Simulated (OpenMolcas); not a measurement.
# A workflow on [NH4]+ (ammonium)

Wanted: the energy (UHF/STO-3G), then the energy (CASSCF(2,2)/STO-3G), then the energy (CASPT2(2,2)/STO-3G), then the energy (SC-NEVPT2(2,2)/STO-3G), then a single-point energy (MRCI(2,2)/STO-3G) of [NH4]+ (ammonium). 

The results are computed with OpenMolcas 26.06.

**1. The structure to begin with**

[NH4]+: 5 atoms, total charge +1, spin state singlet. As SMILES, `[NH4+]`. The N1–H4 distance was set to 2.574 Å, away from the relaxed value. At this shape a bond of the SMILES string is far longer than usual.

Bond lengths: N1–H2 1.030 Å, N1–H3 1.029 Å, N1–H5 1.030 Å. Angles: H2–N1–H3 109.5°, H2–N1–H5 109.5°, H3–N1–H5 109.4°.

**2. The energy at UHF/STO-3G (run 1)**

File step1.input:

```
&GATEWAY
BASLIB = $CurrDir
COORD
5
angstrom
N       -0.035921       0.956164       1.212322
H        0.419869       0.505394       2.017982
H       -1.013901       1.173654       1.448882
H        0.024080      -0.637350      -0.808220
H        0.461879       1.826594       0.978362
BASIS = STO-3G
GROUP = NoSym
&SEWARD
&SCF
UHF
CHARGE = 1
SCRAMBLE = 0.25
PRORBITALS = 1 1
```

The basis set STO-3G is read from a file made from the Basis Set Exchange's data (not shown).

Launch:

```
$ export MOLCAS_MEM=1860
$ pymolcas step1.input > step1.log
```

Standard output:

```text
--- Start Module: gateway ---
[...]
--- Stop Module: gateway /rc=_RC_ALL_IS_WELL_ ---
--- Start Module: seward ---
[...]
      Basis functions            9
--- Stop Module: seward /rc=_RC_ALL_IS_WELL_ ---
--- Start Module: scf ---
[...]
       Convergence after  19 Iterations
[...]
::    Total SCF energy                                -55.6541043447
[...]
      Total spin, S                                     0.6084263621
[...]
      Total electronic charge=   10.000000
      Total            charge=    1.000000
[...]
      Dipole Moment (debye):
      Origin of the operator (angstrom)=   -0.0339    0.9027    1.1446
                   X= -4.2815E-02               Y=  1.1267E+00               Z=  1.4291E+00           Total=  1.8204E+00
      Center of Charge (angstrom)
[...]
--- Stop Module: scf /rc=_RC_ALL_IS_WELL_ ---
[...]
```

Run time: 1.6 s. Hardware: 1 thread of Arm Neoverse V2, shared host; peak memory 0.37 GiB.

**3. The energy at CASSCF(2,2)/STO-3G (run 2)**

File step2.inp:

```
&gateway
 baslib = $CurrDir
 coord
 5
 angstrom
 N       -0.035921       0.956164       1.212322
 H        0.419869       0.505394       2.017982
 H       -1.013901       1.173654       1.448882
 H        0.024080      -0.637350      -0.808220
 H        0.461879       1.826594       0.978362
 basis = STO-3G
 group = NoSym

&seward

&rasscf
 fileorb = $CurrDir/step1.UnaOrb
 spin = 1
 nactel = 2 0 0
 inactive = 4
 ras2 = 2
 orblisting = Nothing
 orbappear = Compact
```

The basis set STO-3G is read from a file made from the Basis Set Exchange's data (not shown).

Launch:

```
$ export MOLCAS_MEM=1860
$ pymolcas step2.inp > step2.log
```

Standard output:

```text
--- Start Module: gateway ---
[...]
--- Stop Module: gateway /rc=_RC_ALL_IS_WELL_ ---
--- Start Module: seward ---
[...]
      Basis functions            9
--- Stop Module: seward /rc=_RC_ALL_IS_WELL_ ---
--- Start Module: rasscf ---
[...]
      Number of active orbitals                  2
[...]
      Spin quantum number                      0.0
[...]
      Active orbitals                            2
[...]
      Number of CSFs                             3
[...]
      Number of root(s) required                 1
[...]
      Convergence after  7 iterations
[...]
      printout of CI-coefficients larger than  0.05 for root  1
      energy=     -55.656759
      conf/sym  11     Coeff  Weight
             1  20  -0.81586 0.66563
             3  02   0.57825 0.33437
      Natural orbitals and occupation numbers for root  1
      sym 1:   1.331260   0.668740
      ************************************************************************************************************************
      *                                                    Final results                                                     *
[...]
::    RASSCF root number  1 Total energy:    -55.65675900
[...]
      Total electronic charge=   10.000000
      Total            charge=    1.000000
[...]
      Dipole Moment (debye):
      Origin of the operator (angstrom)=   -0.0339    0.9027    1.1446
                   X= -3.8197E-02               Y=  1.0040E+00               Z=  1.2736E+00           Total=  1.6222E+00
      Center of Charge (angstrom)
[...]
--- Stop Module: rasscf /rc=_RC_ALL_IS_WELL_ ---
[...]
```

Run time: 1.4 s. Hardware: 1 thread of Arm Neoverse V2, shared host; peak memory 0.37 GiB.

**4. A single-point energy at CASPT2(2,2)/STO-3G (run 3)**

File step3.inp:

```
* H4N CASPT2
&GATEWAY
BasLib = $CurrDir
Coord
5
angstrom
N       -0.035921       0.956164       1.212322
H        0.419869       0.505394       2.017982
H       -1.013901       1.173654       1.448882
H        0.024080      -0.637350      -0.808220
H        0.461879       1.826594       0.978362
Basis = STO-3G
Group = NoSym
&SEWARD
&RASSCF
FileOrb = $CurrDir/step2.RasOrb
Spin = 1
Nactel = 2 0 0
Inactive = 4
Ras2 = 2
OrbListing = Nothing
OrbAppear = Compact
&CASPT2
Imaginary = 0.1
Frozen = 1
```

The basis set STO-3G is read from a file made from the Basis Set Exchange's data (not shown).

Launch:

```
$ export MOLCAS_MEM=1860
$ pymolcas step3.inp > step3.log
```

Standard output:

```text
--- Start Module: gateway ---
[...]
--- Stop Module: gateway /rc=_RC_ALL_IS_WELL_ ---
[...]
      Basis functions            9
[...]
--- Start Module: rasscf ---
[...]
      Number of active orbitals                  2
[...]
      Spin quantum number                      0.0
[...]
      Active orbitals                            2
[...]
      Number of CSFs                             3
[...]
      Number of root(s) required                 1
[...]
      Convergence after  4 iterations
[...]
      printout of CI-coefficients larger than  0.05 for root  1
      energy=     -55.656759
      conf/sym  11     Coeff  Weight
             1  20  -0.81586 0.66563
             3  02   0.57825 0.33437
      Natural orbitals and occupation numbers for root  1
      sym 1:   1.331261   0.668739
      ************************************************************************************************************************
      *                                                    Final results                                                     *
[...]
::    RASSCF root number  1 Total energy:    -55.65675900
[...]
      Total electronic charge=   10.000000
      Total            charge=    1.000000
[...]
      Dipole Moment (debye):
      Origin of the operator (angstrom)=   -0.0339    0.9027    1.1446
                   X= -3.8196E-02               Y=  1.0040E+00               Z=  1.2735E+00           Total=  1.6222E+00
      Center of Charge (angstrom)
[...]
--- Stop Module: rasscf /rc=_RC_ALL_IS_WELL_ ---
--- Start Module: caspt2 ---
[...]
 ###    WARNING: User changed nr of frozen orbitals.                         ###
 ###############################################################################
[...]
      E2 (Variational):          -0.0452854228
      Total energy:             -55.7020444202
[...]
      Reference weight:           0.98247
[...]
::    CASPT2 Root  1     Total energy:    -55.70204442
[...]
--- Stop Module: caspt2 /rc=_RC_ALL_IS_WELL_ ---
[...]
```

It took 1.4 s on 1 thread of Arm Neoverse V2, shared host; peak memory 0.37 GiB.

**5. A single-point energy at SC-NEVPT2(2,2)/STO-3G (run 4)**

File step4.inp:

```
&GATEWAY
 BasLib=$CurrDir
 Coord
 5
 angstrom
 N       -0.035921       0.956164       1.212322
 H        0.419869       0.505394       2.017982
 H       -1.013901       1.173654       1.448882
 H        0.024080      -0.637350      -0.808220
 H        0.461879       1.826594       0.978362
 Basis=STO-3G
 Group=NoSym

&SEWARD

&RASSCF
 FileOrb=$CurrDir/step2.RasOrb
 Spin=1
 Nactel=2 0 0
 Inactive=4
 Ras2=2
 OrbListing=Nothing
 OrbAppear=Compact

&CASPT2
 SC-NEVPT2
 Frozen=1
```

The basis set STO-3G is read from a file made from the Basis Set Exchange's data (not shown).

Launch:

```
$ export MOLCAS_MEM=1860
$ pymolcas step4.inp > step4.log
```

Standard output:

```text
--- Start Module: gateway ---
[...]
--- Stop Module: gateway /rc=_RC_ALL_IS_WELL_ ---
[...]
      Basis functions            9
[...]
--- Start Module: rasscf ---
[...]
      Number of active orbitals                  2
[...]
      Spin quantum number                      0.0
[...]
      Active orbitals                            2
[...]
      Number of CSFs                             3
[...]
      Number of root(s) required                 1
[...]
      Convergence after  4 iterations
[...]
      printout of CI-coefficients larger than  0.05 for root  1
      energy=     -55.656759
      conf/sym  11     Coeff  Weight
             1  20  -0.81586 0.66563
             3  02   0.57825 0.33437
      Natural orbitals and occupation numbers for root  1
      sym 1:   1.331261   0.668739
      ************************************************************************************************************************
      *                                                    Final results                                                     *
[...]
::    RASSCF root number  1 Total energy:    -55.65675900
[...]
      Total electronic charge=   10.000000
      Total            charge=    1.000000
[...]
      Dipole Moment (debye):
      Origin of the operator (angstrom)=   -0.0339    0.9027    1.1446
                   X= -3.8196E-02               Y=  1.0040E+00               Z=  1.2735E+00           Total=  1.6222E+00
      Center of Charge (angstrom)
[...]
--- Stop Module: rasscf /rc=_RC_ALL_IS_WELL_ ---
--- Start Module: caspt2 ---
[...]
 ###    WARNING: User changed nr of frozen orbitals.                         ###
 ###############################################################################
[...]
      E2 (Variational):          -0.0447297745
[...]
      E2 (Variational):          -0.0446712305
      Total energy:             -55.7014302279
[...]
      Reference weight:           0.98306
[...]
::    SC-NEVPT2 Root  1     Total energy:    -55.70143023
[...]
--- Stop Module: caspt2 /rc=_RC_ALL_IS_WELL_ ---
[...]
```

Run time: 1.4 s. Hardware: 1 thread of Arm Neoverse V2, shared host; peak memory 0.37 GiB.

**6. The energy at MRCI(2,2)/STO-3G (run 5)**

File step5.input:

```
>>> EXPORT MOLCAS_PRINT=2
&GATEWAY
BasLib=$CurrDir
Coord
5
angstrom
N       -0.035921       0.956164       1.212322
H        0.419869       0.505394       2.017982
H       -1.013901       1.173654       1.448882
H        0.024080      -0.637350      -0.808220
H        0.461879       1.826594       0.978362
Basis=STO-3G
Group=NoSym
&SEWARD
&RASSCF
FileOrb=$CurrDir/step2.RasOrb
Spin=1
Nactel=2 0 0
Inactive=4
Ras2=2
OrbListing=Nothing
OrbAppear=Compact
&MOTRA
LumOrb
Frozen=1
&GUGA
Electrons=8
Spin=1
Inactive=3
Active=2
CIAll=1
&MRCI
SDCI
```

The basis set STO-3G is read from a file made from the Basis Set Exchange's data (not shown).

Launch:

```
$ export MOLCAS_MEM=1860
$ pymolcas step5.input > step5.log
```

Standard output:

```text
--- Start Module: gateway ---
[...]
--- Stop Module: gateway /rc=_RC_ALL_IS_WELL_ ---
[...]
      Basis functions            9
[...]
      Number of active orbitals                  2
[...]
      Spin quantum number                      0.0
[...]
      Active orbitals                            2
[...]
      Number of CSFs                             3
[...]
      Number of root(s) required                 1
[...]
      Convergence after  4 iterations
[...]
      printout of CI-coefficients larger than  0.05 for root  1
      energy=     -55.656759
      conf/sym  11     Coeff  Weight
             1  20  -0.81586 0.66563
             3  02   0.57825 0.33437
      Natural orbitals and occupation numbers for root  1
      sym 1:   1.331261   0.668739
      ************************************************************************************************************************
      *                                                    Final results                                                     *
[...]
::    RASSCF root number  1 Total energy:    -55.65675900
[...]
      Dipole Moment (debye):
      Origin of the operator (angstrom)=   -0.0339    0.9027    1.1446
                   X= -3.8196E-02               Y=  1.0040E+00               Z=  1.2735E+00           Total=  1.6222E+00
      Center of Charge (angstrom)
[...]
      *** WARNING: Default frozen orbitals is overwritten by user input.
      *** Default values:   1
[...]
--- Start Module: guga ---
[...]
--- Stop Module: guga /rc=_RC_ALL_IS_WELL_ ---
--- Start Module: mrci ---
[...]
       (But an ACPF correction will be computed)
       USE THE DEFAULT ACPF G-VALUE GFAC=  0.25000000000000000
[...]
                      CI ENERGY:   -55.71801473
[...]
                ACPF CORRECTION:    -0.00159544
[...]
      Total electronic charge=   10.000000
      Total            charge=    1.000000
[...]
     ACPF CORRECTION:     -0.00159544
[...]
  CI State   1     Total energy:    -55.71801473     QDav:     -0.00214588     QACPF:     -0.00159544
[...]
--- Stop Module: mrci /rc=_RC_ALL_IS_WELL_ ---
[...]
```

Run time: 1.4 s. Hardware: 1 thread of Arm Neoverse V2, shared host; peak memory 0.37 GiB.

**7. Summary of results**

| quantity | value |
| --- | --- |
| run 1, UHF/STO-3G: total energy | -55.65410 Eh |
| run 1, UHF/STO-3G: HOMO energy | -17.53 eV |
| run 1, UHF/STO-3G: LUMO energy | -5.31 eV |
| run 1, UHF/STO-3G: HOMO–LUMO gap | 12.21 eV |
| run 1, UHF/STO-3G: ⟨S²⟩ | 0.979 |
| run 2, CASSCF(2,2)/STO-3G: total energy | -55.65676 Eh |
| run 3, CASPT2(2,2)/STO-3G: total energy | -55.70204 Eh |
| run 4, SC-NEVPT2(2,2)/STO-3G: total energy | -55.70143 Eh |
| run 5, MRCI(2,2)/STO-3G: total energy | -55.71801 Eh |

What this shows: ⟨S²⟩ (run 1, UHF/STO-3G) is 0.98 where a pure singlet has 0.00: the reference is spin-contaminated. Mulliken charges (run 2, CASSCF(2,2)/STO-3G) run from -0.14 on N1 to +0.37 on H2. Mulliken charges (run 3, CASPT2(2,2)/STO-3G) of the CASSCF density run from -0.14 on N1 to +0.37 on H2. Mulliken charges (run 5, MRCI(2,2)/STO-3G) of the CASSCF density run from -0.14 on N1 to +0.37 on H2; they depend strongly on the basis.
